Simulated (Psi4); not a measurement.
# CH5BN (SMILES B[N]C) at U-wB97X/def2-SVPD

What is the vertical doublet–quartet gap of CH5BN at U-wB97X/def2-SVPD? 

The results are computed with Psi4 1.11.

1 further run of the same task is left out (set aside as unsound or not needed). Runs told in other sessions of the task aren't counted.

## Step 1: The system as given

CH5BN: 8 atoms, total charge 0, spin state doublet. SMILES: `B[N]C`. Geometry: relaxed at PBE0-D4/def2-TZVP.

Bond lengths: B1–N2 1.332 Å, N2–C3 1.390 Å, B1–H4 1.210 Å, B1–H5 1.203 Å, C3–H6 1.096 Å, C3–H7 1.096 Å, C3–H8 1.102 Å. Angles: B1–N2–C3 164.6°, N2–B1–H4 118.7°, N2–B1–H5 121.1°, N2–C3–H6 112.2°, N2–C3–H7 112.2°, N2–C3–H8 109.0°, H4–B1–H5 120.3°, H6–C3–H7 109.2°, H6–C3–H8 107.0°, H7–C3–H8 107.0°.

## Step 2: Energy and gradient at U-wB97X/def2-SVPD

job.py

```python
import psi4

psi4.set_memory('2200 MB')
psi4.set_num_threads(1)
psi4.core.set_output_file('psi4.out', False)

geom = psi4.geometry("""
0 2
B     -0.373900     1.096100    -0.965000
N      0.058500     0.275600    -0.008700
C      0.339600    -0.835900     0.776800
H     -1.007800     0.632300    -1.885400
H     -0.143000     2.276400    -0.921600
H     -0.096400    -0.755000     1.778600
H      1.416200    -1.018200     0.865300
H     -0.101000    -1.728600     0.304400
symmetry c1
""")

options = {'basis': 'def2-SVPD', 'reference': 'uks', 'puream': True, 'e_convergence': 1e-09, 'd_convergence': 1e-08, 'scf_type': 'pk', 'dft_radial_points': 99, 'dft_spherical_points': 590, 'maxiter': 100}
psi4.set_options(options)

e_tot = psi4.gradient('wb97x')
print('gradient / Eh bohr^-1')
print(e_tot.np.round(6))
```

Run with:

```
$ python job.py
```

psi4.out:

```text
[...]
  Running in c1 symmetry.
[...]
  Nuclear repulsion =   63.858645311702894
[...]
  Multiplicity = 2
[...]
  Nalpha       = 12
  Nbeta        = 11
[...]
    Number of basis functions: 100
[...]
   @UKS iter   1:  -120.42780772958848   -7.11311e-01   4.51607e-03 DIIS/ADIIS
[...]
   @UKS iter  15:  -120.54761164431149   -1.03739e-12   2.46822e-09 DIIS
[...]
   @S^2 Observed:                7.594093038E-01
[...]
    Orbital Energies [Eh]
    ---------------------
    Alpha Occupied:
       1A    -14.430267     2A    -10.323154     3A     -6.833262
       4A     -1.027226     5A     -0.813310     6A     -0.636465
       7A     -0.587260     8A     -0.571414     9A     -0.524494
      10A     -0.479218    11A     -0.390895    12A     -0.349278
    Alpha Virtual:
      13A      0.085137    14A      0.097243    15A      0.118512
      16A      0.164201    17A      0.173036    18A      0.190159
      19A      0.195519    20A      0.200409    21A      0.213097
      22A      0.227402    23A      0.243116    24A      0.260117
      25A      0.266296    26A      0.277951    27A      0.331433
[...]
  @UKS Final Energy:  -120.54761164431149
   => Energetics <=
    Nuclear Repulsion Energy =             63.8586453117028938
    One-Electron Energy =                -287.2331752095607840
    Two-Electron Energy =                 115.2352071845106991
    DFT Exchange-Correlation Energy =     -12.4082889309643072
    Empirical Dispersion Energy =           0.0000000000000000
    VV10 Nonlocal Energy =                  0.0000000000000000
    Total Energy =                       -120.5476116443114876
  UHF NO Occupations:
  HONO-2 :   10  A 1.9986102
  HONO-1 :   11  A 1.9980955
[...]
 Multipole Moments:
 ------------------------------------------------------------------------------------
     Multipole            Electronic (a.u.)      Nuclear  (a.u.)        Total (a.u.)
 ------------------------------------------------------------------------------------
 L = 1.  Multiply by 2.5417464519 to convert [e a0] to [Debye]
 Dipole X            :         -0.1722684            0.3450458            0.1727774
 Dipole Y            :          1.4340856           -2.0721516           -0.6380660
 Dipole Z            :         -0.6965682            1.1664878            0.4699196
 Magnitude           :                                                    0.8110516
[...]
  -Total Gradient:
     Atom            X                  Y                   Z
    ------   -----------------  -----------------  -----------------
       1        0.001620413903    -0.002915460713     0.003523003657
       2       -0.000683299133    -0.000536725354    -0.000945412408
       3       -0.001090116598     0.003118470975    -0.002780708895
       4        0.001878020262     0.001442683766     0.002705151308
       5       -0.000862458457    -0.004130457675    -0.000244469127
       6        0.001801837043    -0.000318441327    -0.003862915588
       7       -0.004238460707     0.000715010816    -0.000236192932
       8        0.001534826257     0.002670985371     0.001762885750
[...]
```

The script printed:

```text
gradient / Eh bohr^-1
[[ 0.00162  -0.002915  0.003523]
 [-0.000683 -0.000537 -0.000945]
 [-0.00109   0.003118 -0.002781]
 [ 0.001878  0.001443  0.002705]
 [-0.000862 -0.00413  -0.000244]
 [ 0.001802 -0.000318 -0.003863]
 [-0.004238  0.000715 -0.000236]
 [ 0.001535  0.002671  0.001763]]
```

Wall time 35 s (1 thread of Intel Xeon 6975P-C (Granite Rapids), shared host); peak memory 1.1 GiB.

## Step 3: The quartet at the same level

ch5bn.json

```json
{
 "schema_name": "qcschema_input",
 "schema_version": 1,
 "molecule": {
  "schema_name": "qcschema_molecule",
  "schema_version": 2,
  "symbols": ["B", "N", "C", "H", "H", "H", "H", "H"],
  "geometry": [-0.7065686, 2.07132881, -1.82358571, 0.11054898, 0.52080852, -0.01644062, 0.64175099, -1.57962207, 1.46793925, -1.90446599, 1.19487383, -3.56288964, -0.27023084, 4.30177255, -1.7415716, -0.1821696, -1.42674322, 3.36106689, 2.67623014, -1.92411914, 1.63518002, -0.19086234, -3.26658058, 0.57523263],
  "molecular_charge": 0,
  "molecular_multiplicity": 4,
  "fix_symmetry": "c1"
 },
 "driver": "gradient",
 "model": {
  "method": "wb97x",
  "basis": "def2-SVPD"
 },
 "keywords": {
  "reference": "uks",
  "puream": true,
  "e_convergence": 1e-09,
  "d_convergence": 1e-08,
  "scf_type": "pk",
  "dft_radial_points": 99,
  "dft_spherical_points": 590,
  "maxiter": 100,
  "scf_properties": ["QUADRUPOLE", "WIBERG_LOWDIN_INDICES", "MULLIKEN_CHARGES"]
 }
}
```

Run with:

```
$ psi4 --qcschema ch5bn.json -n 1 --memory 2200MB
```

stdout, shortened:

```text
[...]
  Running in c1 symmetry.
[...]
  Nuclear repulsion =   63.858645296289922
[...]
  Multiplicity = 4
[...]
  Nalpha       = 13
  Nbeta        = 10
[...]
    Number of basis functions: 100
[...]
   @UKS iter   1:  -120.21649960727268   -5.00003e-01   3.97017e-03 DIIS/ADIIS
[...]
   @UKS iter  14:  -120.34277632408416   -3.06954e-12   3.27773e-09 DIIS
[...]
   @S^2 Observed:                3.763578670E+00
[...]
  @UKS Final Energy:  -120.34277632408416
   => Energetics <=
    Nuclear Repulsion Energy =             63.8586452962899216
    One-Electron Energy =                -286.3474286729091318
    Two-Electron Energy =                 114.5378477460354958
    DFT Exchange-Correlation Energy =     -12.3918406935004377
    Empirical Dispersion Energy =           0.0000000000000000
    VV10 Nonlocal Energy =                  0.0000000000000000
    Total Energy =                       -120.3427763240841557
  UHF NO Occupations:
  HONO-2 :   11  A 1.0000000
  HONO-1 :   12  A 1.0000000
[...]
 Multipole Moments:
[...]
  Mulliken Charges: (a.u.)
   Center  Symbol    Alpha    Beta     Spin     Total
       1     B     3.66245  2.78271  0.87974 -1.44516
       2     N     4.28230  2.64430  1.63800  0.07340
       3     C     2.60946  2.74214 -0.13268  0.64840
       4     H     0.41353  0.20016  0.21337  0.38632
       5     H     0.38832  0.20405  0.18427  0.40763
       6     H     0.55272  0.47416  0.07857 -0.02688
       7     H     0.55288  0.47421  0.07867 -0.02709
       8     H     0.53834  0.47827  0.06007 -0.01661
   Total alpha = 13.00000, Total beta = 10.00000, Total charge =  0.00000
[...]
  -Total Gradient:
     Atom            X                  Y                   Z
    ------   -----------------  -----------------  -----------------
       1        0.047488611067    -0.093031546008     0.105959106005
       2       -0.054383766184     0.104441920742    -0.120746067060
       3        0.011400227838    -0.001765364398     0.019293819285
       4        0.002608512845     0.001291029303     0.003959941600
       5       -0.000215701549    -0.004887830008     0.001060598925
       6        0.000949744649    -0.004919356254    -0.008167757085
       7       -0.008778983521    -0.003224791145    -0.002318696127
       8        0.000888561377     0.002155494811     0.000870488605
[...]
```

The result, in JSON:

```text
{
 "driver": "gradient",
 "model": {
  "method": "wb97x",
  "basis": "def2-SVPD"
 },
 "success": true,
 "return_result": [0.047488611066690944, -0.09303154600802319, 0.10595910600531522, -0.05438376618432596, 0.10444192074207796, -0.12074606706027013, 0.011400227838111121, -0.0017653643984878314, 0.01929381928489804, 0.002608512844711572, 0.001291029303394052, 0.003959941600047701, -0.00021570154852561252, -0.004887830008026367, 0.0010605989249537475, 0.0009497446488155314, -0.004919356254424035, -0.00816775708544712, -0.008778983520634692, -0.003224791145074287, -0.002318696126823089, 0.0008885613770529266, 0.0021554948112421646, 0.0008704886051440486],
 "properties": {
  "calcinfo_nbasis": 100,
  "calcinfo_nmo": 100,
  "calcinfo_nalpha": 13,
  "calcinfo_nbeta": 10,
  "calcinfo_natom": 8,
  "nuclear_repulsion_energy": 63.85864529628992,
  "return_energy": -120.34277632408416,
  "return_gradient": [0.047488611066690944, -0.09303154600802319, 0.10595910600531522, -0.05438376618432596, 0.10444192074207796, -0.12074606706027013, 0.011400227838111121, -0.0017653643984878314, 0.01929381928489804, 0.002608512844711572, 0.001291029303394052, 0.003959941600047701, -0.00021570154852561252, -0.004887830008026367, 0.0010605989249537475, 0.0009497446488155314, -0.004919356254424035, -0.00816775708544712, -0.008778983520634692, -0.003224791145074287, -0.002318696126823089, 0.0008885613770529266, 0.0021554948112421646, 0.0008704886051440486],
  "scf_one_electron_energy": -286.34742867290913,
  "scf_two_electron_energy": 114.5378477460355,
  "scf_xc_energy": -12.391840693500438,
  "scf_dipole_moment": [0.5568553899484628, -1.471057643493503, 1.3505913704421284],
  "scf_total_energy": -120.34277632408416,
  "scf_total_gradient": [0.047488611066690944, -0.09303154600802319, 0.10595910600531522, -0.05438376618432596, 0.10444192074207796, -0.12074606706027013, 0.011400227838111121, -0.0017653643984878314, 0.01929381928489804, 0.002608512844711572, 0.001291029303394052, 0.003959941600047701, -0.00021570154852561252, -0.004887830008026367, 0.0010605989249537475, 0.0009497446488155314, -0.004919356254424035, -0.00816775708544712, -0.008778983520634692, -0.003224791145074287, -0.002318696126823089, 0.0008885613770529266, 0.0021554948112421646, 0.0008704886051440486],
  "scf_iterations": 14
 }
}
```

Run time: 33 s. Hardware: 1 thread of Intel Xeon 6975P-C (Granite Rapids), shared host; peak memory 1.1 GiB.

## Step 4: Outcome

At U-wB97X/def2-SVPD:

| quantity | value |
| --- | --- |
| doublet: total energy | -120.54761 Eh |
| doublet: dipole moment | 2.06 D |
| doublet: HOMO energy (highest over α and β) | -9.50 eV |
| doublet: LUMO energy (lowest over α and β) | -0.48 eV |
| doublet: ⟨S²⟩ | 0.759 |
| doublet: largest force on an atom | 0.249 eV/Å |
| quartet: total energy | -120.34278 Eh |
| quartet: dipole moment | 5.27 D |
| quartet: HOMO energy (highest over α and β) | -4.53 eV |
| quartet: LUMO energy (lowest over α and β) | -2.73 eV |
| quartet: ⟨S²⟩ | 3.764 |
| quartet: largest force on an atom | 8.673 eV/Å |
| vertical energy of the quartet above the doublet | 5.574 eV |

In words: At this shape the quartet lies 5.57 eV (538 kJ/mol) above the doublet.
